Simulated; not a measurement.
A run for the program: R-B97M-V/def2-TZVPPD on H2S (SMILES S) with ghost functions. Files ending in .json are basis or fitting sets from the Basis Set Exchange.

Input:
```yaml
crystal:
  periodic: [false, false, false]
  atoms:
    - {symbol: S, position_ang: [0.01292978, 0.05389253, 3.47088444]}
    - {symbol: H, position_ang: [-0.01119700, 0.22813572, 2.13372366]}
    - {symbol: H, position_ang: [-0.89804455, 1.01664524, 3.68249979]}
basis:
  gaussian:
    orbitals: def2-TZVPPD.json
    ghost_atoms:
      - {symbol: O, position_ang: [0.06629290, 0.37067383, -0.00444938]}
      - {symbol: H, position_ang: [0.92963070, 0.60299616, -0.36283647]}
      - {symbol: H, position_ang: [-0.20267787, -0.42895236, -0.46928015]}
hamiltonian:
  xc: {name: B97M-V}
scf: {lower_state_search: off}
```

Program output:

```
WARN dft: RAYON_NUM_THREADS=1 ignored (pool sized by the plan → 1); use --threads N
Functional definition: B97M-V
these checks for a lower state are left out or cut short: stability, starts, cluster_reference, orbital_swaps, neighbouring_geometries, increment
integrals: 0.06 GiB planned
722 factors; their error is unknown
mean field: 0.51 GiB planned
mean field evaluation 1: about -10865.0307 eV, gradient 1.4e1 eV
mean field evaluation 2: about -10865.1483 eV, gradient 1.4e1 eV
mean field evaluation 4: about -10865.5995 eV, gradient 7.2e-1 eV
mean field evaluation 8: about -10865.5890 eV, gradient 4.2e-3 eV
mean field -10865.58898149 eV, -399.3030301091 hartree, gradient 5.0e-6 eV, S^2 0.000000; 0 other end points of the search recorded, 0 dependent functions left out
reference -10865.58905400 eV, -399.3030327737 hartree; 9, 9 occupied and 150, 150 virtual orbitals, 722 factors
Total energy: -10865.58905400 eV, -399.3030327737 hartree
Checks for a lower state left out: stability, starts, cluster_reference, orbital_swaps, neighbouring_geometries, increment
```

Self-consistency was reached.

Cost: roughly 1.9 core-seconds.
